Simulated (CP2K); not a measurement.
# C4H7FO (SMILES C/C=C(\F)OC): a chain of runs

Aim: a geometry optimisation (GFN0-xTB), then a short trajectory (GFN0-xTB) of C4H7FO. 

The results are computed with CP2K 2026.2.

3 further runs of the same task are left out: 3 set aside as unsound or not needed.

**1. The molecule**

The species is C4H7FO (13 atoms), meant as a singlet with charge 0. As SMILES, `C/C=C(\F)OC`. The shape comes from a force field and isn't a relaxed structure. This is one conformer, not always the lowest. The run starts from this shape.

Bond lengths: C1–C2 1.435 Å, C2–C3 1.315 Å, C3–F4 1.286 Å, C3–O5 1.412 Å, O5–C6 1.416 Å, C1–H7 1.143 Å, C1–H8 1.050 Å, C1–H9 1.065 Å, C2–H10 1.083 Å, C6–H11 1.088 Å, C6–H12 1.091 Å, C6–H13 1.109 Å. Some angles: C1–C2–C3 122.3°, C2–C3–F4 123.9°, C2–C3–O5 119.1°, F4–C3–O5 117.0°, C3–O5–C6 111.1°, C1–C2–H10 118.8°, C3–C2–H10 118.8°, C2–C1–H7 109.0°, C2–C1–H8 115.8°, C2–C1–H9 112.9°.

**2. A geometry optimisation at GFN0-xTB (run 1)**

Contents of molecule.xyz:

```xyz
13

C     -1.757000     0.916400    -1.142600
C     -0.372200     0.846300    -0.773100
C      0.089100    -0.063500     0.056800
F     -0.645500    -0.952200     0.627000
O      1.471500    -0.093900     0.343500
C      1.777100    -1.117300     1.273200
H     -2.161300     1.950700    -0.873700
H     -2.390500     0.223200    -0.673000
H     -1.908900     0.859900    -2.194800
H      0.317800     1.567500    -1.193500
H      2.843200    -1.106100     1.491800
H      1.552300    -2.103300     0.863000
H      1.204800    -0.962400     2.210200
```

Contents of job.inp:

```
&GLOBAL
  PROJECT_NAME job
  RUN_TYPE GEO_OPT
  PRINT_LEVEL LOW
&END

&MOTION
  &GEO_OPT
    OPTIMIZER LBFGS
    MAX_ITER 100
    MAX_FORCE 4.5E-04
    RMS_FORCE 3.0E-04
  &END
  # extra output
  &PRINT
    &TRAJECTORY
      &EACH
        GEO_OPT 1
      &END
    &END
    &FORCES ON
      &EACH
        GEO_OPT 1
      &END
    &END
    &RESTART OFF
    &END
    &RESTART_HISTORY OFF
    &END
  &END
&END

&FORCE_EVAL
  METHOD QUICKSTEP
  &DFT
    # Quickstep
    &QS
      METHOD XTB
      EPS_DEFAULT 1.0E-10
      &XTB
        GFN_TYPE 0
        CHECK_ATOMIC_CHARGES F
      &END
    &END
    # isolated system
    &POISSON
      PERIODIC NONE
      POISSON_SOLVER ANALYTIC
    &END
    &SCF
      SCF_GUESS ATOMIC
      EPS_SCF 1.0E-06
      MAX_SCF 150
      ADDED_MOS 4
      &DIAGONALIZATION
        ALGORITHM STANDARD
      &END
      &MIXING
        METHOD DIRECT_P_MIXING
        ALPHA 0.4
      &END
    &END
    &PRINT
      &MOMENTS
        PERIODIC F
        REFERENCE COM
        MAX_MOMENT 1
      &END
      &MULLIKEN OFF
      &END
      &HIRSHFELD OFF
      &END
    &END
  &END
  # atoms, cell and kinds
  &SUBSYS
    &CELL
      ABC 15.2 14.1 14.4
      PERIODIC NONE
    &END
    &TOPOLOGY
      COORD_FILE_NAME molecule.xyz
      COORD_FILE_FORMAT XYZ
      &CENTER_COORDINATES
      &END
    &END
  &END
&END
```

Started as:

```console
OMP_NUM_THREADS=1 cp2k.psmp job.inp > job.out
```

Log:

```text
CP2K| version string:                                       CP2K version 2026.2
 CP2K| Input file name                                                   job.inp

 GLOBAL| Basis set file name                                           BASIS_SET
 GLOBAL| Potential file name                                           POTENTIAL
 GLOBAL| Coordinate file name                                       molecule.xyz
 GLOBAL| Method name                                                        CP2K
 GLOBAL| Project name                                                        job
 GLOBAL| Run type                                                        GEO_OPT
 GLOBAL| FFT library                                                       FFTW3
 GLOBAL| Diagonalization library                                       ScaLAPACK
 GLOBAL| Global print level                                                  LOW
 GLOBAL| Total number of message passing processes                             1
 GLOBAL| Number of threads for this process                                    1
 GLOBAL| CPU model name                                                  UNKNOWN

 GENERATE|  Preliminary Number of Bonds generated:                             0
 GENERATE|  Achieved consistency in connectivity generation.

 TOTAL NUMBERS AND MAXIMUM NUMBERS

  Total number of            - Atomic kinds:                                   4
                             - Atoms:                                         13
                             - Shell sets:                                    26
                             - Shells:                                        26
                             - Primitive Cartesian functions:                184
                             - Cartesian basis functions:                     38
                             - Spherical basis functions:                     38

  Maximum angular momentum of the orbital basis functions:                     1
                        added MOs                                         4    0
                        --------------------------------------------------------
                        No outer SCF

 *******************************************************************************
 ***                     STARTING GEOMETRY OPTIMIZATION                      ***
 ***                                 L-BFGS                                  ***
 *******************************************************************************

 L-BFGS| RUNNING THE L-BFGS-B CODE
 L-BFGS| Machine precision = 2.220D-16

 L-BFGS| N =           39    M =            5
 L-BFGS| This problem is unconstrained.

 L-BFGS| At X0         0 variables are exactly at the bounds

 --------------------------
 OPTIMIZATION STEP:      1
 --------------------------
 EEQ| Molecular solver time[s]                                             0.000

 Extrapolation method: initial_guess

 Number of electrons:                                                         36
 Number of occupied orbitals:                                                 18
 Number of molecular orbitals:                                                22

 Number of orbital functions:                                                 38
 Number of independent orbital functions:                                     38

 Diagonalization                       Time:      0.00            -19.4364198408
  Core Hamiltonian energy:                                    -19.58845070423453
  Repulsive potential energy:                                   0.20999461600821
  SRB Correction energy:                                       -0.03744326234027
  Charge equilibration energy:                                 -0.05487697948188
  Dispersion energy:                                           -0.00308677308988

  Total energy:                                               -19.43641984079807

 TB_DIPOLE| Dipole type                                             non-periodic
 TB_DIPOLE| Ref. Point [Bohr]      14.09303871      13.21148077      13.80122662
 TB_DIPOLE| Moment [a.u.]           0.31780590      -0.35956699       0.30400881
 TB_DIPOLE| Moment [Debye]          0.80778195      -0.91392805       0.77271325
 TB_DIPOLE| Derivative [a.u.]       0.00000000       0.00000000       0.00000000
 EEQ| Molecular solver time[s]                                             0.000
 EEQ| Molecular solver time[s]                                             0.000

 ENERGY| Total FORCE_EVAL ( QS ) energy [hartree]            -19.436419840798067

 L-BFGS| At iterate    0    f= -1.94364D+01    |proj g|=  7.39405D-02
 EEQ| Molecular solver time[s]                                             0.000

 Extrapolation method: ASPC

 Number of electrons:                                                         36
 Number of occupied orbitals:                                                 18
 Number of molecular orbitals:                                                22

 Number of orbital functions:                                                 38
 Number of independent orbital functions:                                     38

 Diagonalization                       Time:      0.00            -19.1229423112
  Core Hamiltonian energy:                                    -19.62413038078897
  Repulsive potential energy:                                   0.56421677145286
  SRB Correction energy:                                       -0.01445159912901
  Charge equilibration energy:                                 -0.05995994754492
  Dispersion energy:                                           -0.00306875433277

  Total energy:                                               -19.12294231121380

[... 22 lines left out ...]
  Repulsive potential energy:                                   0.20095434992404
[... 35 lines left out ...]
 OPT| Convergence limit for maximum gradient                        0.0004500000
[... 46 lines left out ...]
 OPT| Total energy [hartree]                                      -19.4491405703
[... 45 lines left out ...]
 TB_DIPOLE| Dipole type                                             non-periodic
[... 53 lines left out ...]
  Repulsive potential energy:                                   0.19329288728415
[... 35 lines left out ...]
 OPT| Convergence limit for maximum gradient                        0.0004500000
[... 46 lines left out ...]
 OPT| Total energy [hartree]                                      -19.4502969787
[... 45 lines left out ...]
 TB_DIPOLE| Dipole type                                             non-periodic
[... 53 lines left out ...]
  Repulsive potential energy:                                   0.19184507964572
[... 35 lines left out ...]
 OPT| Convergence limit for maximum gradient                        0.0004500000
[... 46 lines left out ...]
 OPT| Total energy [hartree]                                      -19.4506020082
[... 45 lines left out ...]
 TB_DIPOLE| Dipole type                                             non-periodic
[... 53 lines left out ...]
  Repulsive potential energy:                                   0.19365510626229
[... 35 lines left out ...]
 OPT| Convergence limit for maximum gradient                        0.0004500000
[... 46 lines left out ...]
 OPT| Total energy [hartree]                                      -19.4507319507
[... 45 lines left out ...]
 TB_DIPOLE| Dipole type                                             non-periodic
[... 53 lines left out ...]
  Repulsive potential energy:                                   0.19101170187417
[... 35 lines left out ...]
 OPT| Convergence limit for maximum gradient                        0.0004500000
[... 46 lines left out ...]
 OPT| Total energy [hartree]                                      -19.4508450128
[... 45 lines left out ...]
 TB_DIPOLE| Dipole type                                             non-periodic
[... 32 lines left out ...]
 TB_DIPOLE| Derivative [a.u.]       0.00000000       0.00000000       0.00000000
[... 54 lines left out ...]
  Total energy:                                               -19.45087126579060
[... 54 lines left out ...]
  Core Hamiltonian energy:                                    -19.58451339909831
[... 33 lines left out ...]
 OPT| RMS step size is converged                                              NO
[... 38 lines left out ...]
 TB_DIPOLE| Derivative [a.u.]       0.00000000       0.00000000       0.00000000
[... 54 lines left out ...]
  Total energy:                                               -19.45091396559661
[... 54 lines left out ...]
  Core Hamiltonian energy:                                    -19.58486777767491
[... 33 lines left out ...]
 OPT| RMS step size is converged                                              NO
[... 38 lines left out ...]
 TB_DIPOLE| Derivative [a.u.]       0.00000000       0.00000000       0.00000000
[... 54 lines left out ...]
  Total energy:                                               -19.45096849165843
[... 54 lines left out ...]
  Core Hamiltonian energy:                                    -19.58544179577326
[... 32 lines left out ...]
  Dispersion energy:                                           -0.00308965997922
[... 37 lines left out ...]
 OPT| RMS gradient is converged                                               NO
[... 51 lines left out ...]
 OPT| Convergence limit for RMS step size                           0.0015000000
[... 38 lines left out ...]
 TB_DIPOLE| Moment [Debye]          2.35439524      -1.08528765       1.36810424
[... 53 lines left out ...]
  Dispersion energy:                                           -0.00309063185688
[... 37 lines left out ...]
 OPT| RMS gradient is converged                                              YES
[... 51 lines left out ...]
 OPT| Convergence limit for RMS step size                           0.0015000000
[... 38 lines left out ...]
 TB_DIPOLE| Moment [Debye]          2.34605513      -1.09134189       1.37493117
[... 53 lines left out ...]
  Dispersion energy:                                           -0.00308965940313
[... 37 lines left out ...]
 OPT| RMS gradient is converged                                              YES
[... 8 lines left out ...]
 Extrapolation method: ASPC

 Number of electrons:                                                         36
 Number of occupied orbitals:                                                 18
 Number of molecular orbitals:                                                22

 Number of orbital functions:                                                 38
 Number of independent orbital functions:                                     38

 Diagonalization                       Time:      0.00            -19.4510049801
  Core Hamiltonian energy:                                    -19.58443331292391
  Repulsive potential energy:                                   0.19213876513588
  SRB Correction energy:                                       -0.03646304905397
  Charge equilibration energy:                                 -0.05562060680146
  Dispersion energy:                                           -0.00308982548273

  Total energy:                                               -19.45100498007222

 TB_DIPOLE| Dipole type                                             non-periodic
 TB_DIPOLE| Ref. Point [Bohr]      14.11505854      13.25795481      13.78846538
 TB_DIPOLE| Moment [a.u.]           0.92809258      -0.43127422       0.54203705
 TB_DIPOLE| Moment [Debye]          2.35897582      -1.09618962       1.37772063
 TB_DIPOLE| Derivative [a.u.]       0.00000000       0.00000000       0.00000000
 EEQ| Molecular solver time[s]                                             0.000
 EEQ| Molecular solver time[s]                                             0.000

 ENERGY| Total FORCE_EVAL ( QS ) energy [hartree]            -19.451004980072216

 L-BFGS| At iterate   30    f= -1.94510D+01    |proj g|=  1.73515D-04

 OPT| **************************************************************************
 OPT| Step number                                                             30
 OPT| Optimization method                                                  LBFGS
 OPT| Total energy [hartree]                                      -19.4510049801
 OPT| Effective energy change [hartree]                            -0.0000008603
 OPT| Decrease in energy                                                     YES
 OPT| Used time [s]                                                        0.017
 OPT|
 OPT| Maximum step size                                             0.0015121803
 OPT| Convergence limit for maximum step size                       0.0030000000
 OPT| Maximum step size is converged                                         YES
 OPT|
 OPT| RMS step size                                                 0.0005587407
 OPT| Convergence limit for RMS step size                           0.0015000000
 OPT| RMS step size is converged                                             YES
 OPT|
 OPT| Maximum gradient                                              0.0001735152
 OPT| Convergence limit for maximum gradient                        0.0004500000
 OPT| Maximum gradient is converged                                          YES
 OPT|
 OPT| RMS gradient                                                  0.0000635855
 OPT| Convergence limit for RMS gradient                            0.0003000000
 OPT| RMS gradient is converged                                              YES
 OPT| **************************************************************************
 OPT| Estimated peak process memory after this step [MiB]                    141

 *******************************************************************************
 ***                    GEOMETRY OPTIMIZATION COMPLETED                      ***
 *******************************************************************************

 write_final_structure: Optimization converged, writing XYZ file gladly:
  job-FINAL-1_30.xyz

 write_final_structure: Optimization converged, writing CIF file gladly:
  job-FINAL-1_30.cif

 write_final_structure: Done!

                    Reevaluating energy at the minimum
 EEQ| Molecular solver time[s]                                             0.000

 Extrapolation method: ASPC

 Number of electrons:                                                         36
 Number of occupied orbitals:                                                 18
 Number of molecular orbitals:                                                22

 Number of orbital functions:                                                 38
 Number of independent orbital functions:                                     38

 Diagonalization                       Time:      0.00            -19.4510049801
  Core Hamiltonian energy:                                    -19.58443331292391
  Repulsive potential energy:                                   0.19213876513588
  SRB Correction energy:                                       -0.03646304905397
  Charge equilibration energy:                                 -0.05562060680146
  Dispersion energy:                                           -0.00308982548273

  Total energy:                                               -19.45100498007222

 TB_DIPOLE| Dipole type                                             non-periodic
 TB_DIPOLE| Ref. Point [Bohr]      14.11505854      13.25795481      13.78846538
 TB_DIPOLE| Moment [a.u.]           0.92809258      -0.43127422       0.54203705
 TB_DIPOLE| Moment [Debye]          2.35897582      -1.09618962       1.37772063
 TB_DIPOLE| Derivative [a.u.]       0.00000000       0.00000000       0.00000000

 ENERGY| Total FORCE_EVAL ( QS ) energy [hartree]            -19.451004980072216

 MEMORY| Estimated peak process memory [MiB]                                 141

 -------------------------------------------------------------------------------
 -                                                                             -
 -                                T I M I N G                                  -
 -                                                                             -
 -------------------------------------------------------------------------------
 SUBROUTINE                       CALLS  ASD         SELF TIME        TOTAL TIME
                                MAXIMUM       AVERAGE  MAXIMUM  AVERAGE  MAXIMUM
 CP2K                                 1  1.0    0.004    0.004    0.545    0.545
 cp_geo_opt                           1  2.0    0.000    0.000    0.525    0.525
 geoopt_lbfgs                         1  3.0    0.001    0.001    0.525    0.525
 cp_opt_gopt_step                    30  4.0    0.006    0.006    0.513    0.513
 cp_eval_at                          35  5.0    0.006    0.006    0.508    0.508
 qs_forces                           34  6.0    0.004    0.004    0.491    0.491
 qs_energies                         35  6.9    0.002    0.002    0.385    0.385
 build_gfn0_xtb_matrices             69  8.0    0.158    0.158    0.189    0.189
 init_scf_run                        35  7.9    0.001    0.001    0.166    0.166
 scf_env_initial_rho_setup           35  8.9    0.001    0.001    0.155    0.155
 wfi_extrapolate                     35  9.9    0.003    0.003    0.152    0.152
 dbcsr_multiply_generic             230 12.5    0.009    0.009    0.142    0.142
 cp_dbcsr_plus_fm_fm_t              104 11.0    0.002    0.002    0.104    0.104
 qs_energies_init_hamiltonians       35  7.9    0.000    0.000    0.101    0.101
 cp_dbcsr_sm_fm_multiply            126 10.9    0.002    0.002    0.100    0.100
 -------------------------------------------------------------------------------

 -------------------------------------------------------------------------------
```

Run time: 0.97 s. Hardware: 1 thread of Arm Neoverse N1, shared host; peak memory 0.14 GiB.

Steps, from the record of the run:

```
step  energy from the first frame kept (eV)  largest force (eV/Å)
   1                                 0.0000                1.4818
   3                                -0.0534                0.3225
   5                                -0.0739                0.2817
   7                                -0.0811                0.1070
   9                                -0.0838                0.1082
  11                                -0.0857                0.1023
  13                                -0.0875                0.1415
  15                                -0.0891                0.0771
  17                                -0.0898                0.0400
  19                                -0.0907                0.1192
  21                                -0.0918                0.0503
  23                                -0.0924                0.0948
  25                                -0.0928                0.0403
  27                                -0.0930                0.0168
  29                                -0.0931                0.0357
  31                                -0.0931                0.0104
```

After the run. Bond lengths: C1–C2 1.507 Å, C2–C3 1.334 Å, C3–F4 1.329 Å, C3–O5 1.306 Å, O5–C6 1.413 Å, C1–H7 1.095 Å, C1–H8 1.092 Å, C1–H9 1.095 Å, C2–H10 1.081 Å, C6–H11 1.093 Å, C6–H12 1.097 Å, C6–H13 1.097 Å. Some angles: C1–C2–C3 122.3°, C2–C3–F4 118.3°, C2–C3–O5 125.1°, F4–C3–O5 116.5°, C3–O5–C6 114.1°, C1–C2–H10 117.6°, C3–C2–H10 120.1°, C2–C1–H7 111.1°, C2–C1–H8 109.0°, C2–C1–H9 111.2°.

[end of part 1 of 2]
